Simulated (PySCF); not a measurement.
**CCSDT/STO-3G run of [CF3]− (SMILES F[C-](F)F)**

What is the energy change on altering one bond length of [CF3]− at CCSDT/STO-3G? 

The calculation is run with PySCF 2.14.0.

19 further runs of the same task are left out: 7 that didn't finish, 12 set aside as unsound or not needed.

### Step 1. The molecule

[CF3]− has 4 atoms, charge -1, and is taken as a singlet. SMILES: `F[C-](F)F`. Geometry: relaxed at PBE0-D4/def2-TZVPD.

Bond lengths: F1–C2 1.420 Å, C2–F3 1.420 Å, C2–F4 1.420 Å. Angles: F1–C2–F3 100.0°, F1–C2–F4 100.0°, F3–C2–F4 100.0°.

### Step 2. The energy at CCSDT/STO-3G

Contents of input.py:

```python
# F[C-](F)F
from pyscf import gto, scf, cc

mol = gto.Mole()
mol.atom = '''
F   -1.222100   0.038800   0.331900
C   -0.066700  -0.100500  -0.481500
F    0.670200  -1.034400   0.293700
F    0.618700   1.096100  -0.144200
'''
mol.max_memory = 1860
mol.verbose = 4
mol.spin = 0
mol.basis = 'sto-3g'
mol.charge = -1
mol.build()

calc0 = scf.RHF(mol)
calc0.conv_tol = 1e-10
calc0.kernel()
if not calc0.converged:
    calc0 = calc0.newton().run(calc0.mo_coeff, calc0.mo_occ)

mycc = cc.CCSDT(calc0, frozen=4)
mycc.kernel()
energy = mycc.e_tot
print('E = %.10f Eh' % energy)
```

Started as:

```console
$ OMP_NUM_THREADS=1 python input.py
```

The log of the run:

```text
PySCF version 2.14.0

[INPUT] num. atoms = 4
[INPUT] num. electrons = 34
[INPUT] charge = -1
[INPUT] spin (= nelec alpha-beta = 2S) = 0
[INPUT] symmetry False subgroup None
[INPUT] Mole.unit = angstrom
[INPUT] Symbol           X                Y                Z      unit          X                Y                Z       unit  Magmom
[INPUT]  1 F     -1.222100000000   0.038800000000   0.331900000000 AA   -2.309434296831   0.073321373633   0.627200100743 Bohr   0.0
[INPUT]  2 C     -0.066700000000  -0.100500000000  -0.481500000000 AA   -0.126044732508  -0.189917475519  -0.909903128978 Bohr   0.0
[INPUT]  3 F      0.670200000000  -1.034400000000   0.293700000000 AA    1.266494448684  -1.954732703250   0.555012562785 Bohr   0.0
[INPUT]  4 F      0.618700000000   1.096100000000  -0.144200000000 AA    1.169173553268   2.071328805136  -0.272498507162 Bohr   0.0

[... 44 lines left out ...]
converged SCF energy = -331.316349577863
[... 16 lines left out ...]
WARN: A large `blksize` is being used, which may cause large memory consumption
[... 12 lines left out ...]
Init t2, MP2 energy = -331.390949305368  E_corr(MP2) -0.074599727504
[... 14 lines left out ...]
RCCSDT converged
[... 3 lines left out ...]
E = -331.4170895175 Eh
```

It took 1.8 s on 1 thread of Intel Xeon Platinum 8488C (Sapphire Rapids), shared host; peak memory 0.11 GiB.

### Step 3. The distorted shape

Contents of job.py:

```python
from pyscf import gto, scf, cc

mol = gto.M(
    atom='F -1.453164 0.066658 0.494569; C -0.066700 -0.100500 -0.481500; F 0.670200 -1.034400 0.293700; F 0.618700 1.096100 -0.144200',
    verbose=3,
    max_memory=1860,
    basis='sto-3g',
    charge=-1,
)

hf = scf.RHF(mol)
hf.conv_tol = 1e-10
hf.kernel()
if not hf.converged:
    hf = hf.newton().run(hf.mo_coeff, hf.mo_occ)

mycc = cc.CCSDT(hf, frozen=4)
mycc.kernel()
energy = mycc.e_tot
print('E(%s) = %.9f' % ('CCSDT', energy))
```

Started as:

```console
$ OMP_NUM_THREADS=1 python job.py
```

The log of the run:

```text
converged SCF energy = -331.273983675743
_make_eris_incore_RCCSDT

WARN: A large `blksize` is being used, which may cause large memory consumption
      for storing contraction intermediates. If memory is sufficient, consider using
      `pyscf.cc.rccsdt_highm.RCCSDT` instead.

RCCSDT converged
E(RCCSDT) = -331.3962630085043   E_corr = -0.1222793327610363
E_corr(same-spin) = -0.0115951385513169
E_corr(oppo-spin) = -0.110684194209719
E(CCSDT) = -331.396263009
```

It took 4.2 s on 1 thread of Intel Xeon Platinum 8488C (Sapphire Rapids), shared host; peak memory 0.1 GiB.

### Step 4. Outcome

Level: CCSDT/STO-3G, 4 core orbitals frozen.

| quantity | value |
| --- | --- |
| first shape: total energy | -331.41709 Eh |
| first shape: HOMO energy (Hartree–Fock orbitals) | 2.70 eV |
| first shape: LUMO energy (Hartree–Fock orbitals) | 25.45 eV |
| first shape: HOMO–LUMO gap (to an unbound level, set by the basis) | 22.74 eV |
| first shape: correlation energy (4 core orbitals frozen) | -100.7 mEh |
| first shape: T1 diagnostic | 0.008 |
| distorted shape: total energy | -331.39626 Eh |
| distorted shape: HOMO energy (Hartree–Fock orbitals) | 2.04 eV |
| distorted shape: LUMO energy (Hartree–Fock orbitals) | 20.35 eV |
| distorted shape: HOMO–LUMO gap (to an unbound level, set by the basis) | 18.31 eV |
| distorted shape: correlation energy (4 core orbitals frozen) | -122.3 mEh |
| distorted shape: T1 diagnostic | 0.011 |
| energy change with the F1–C2 bond stretched from 1.420 to 1.704 Å | 0.567 eV |

In words: With the F1–C2 bond stretched from 1.420 to 1.704 Å the energy rises by 0.57 eV (13.1 kcal/mol). The first shape isn't relaxed at this level, so the change isn't measured from a minimum. The minimal basis adds a large error of its own. The HOMO (first shape) lies at positive energy, 2.70 eV: the electron is unbound at this level or held by a compact basis; values depend on the basis. The HOMO (distorted shape) lies at positive energy, 2.04 eV: the electron is unbound at this level or held by a compact basis; values depend on the basis.
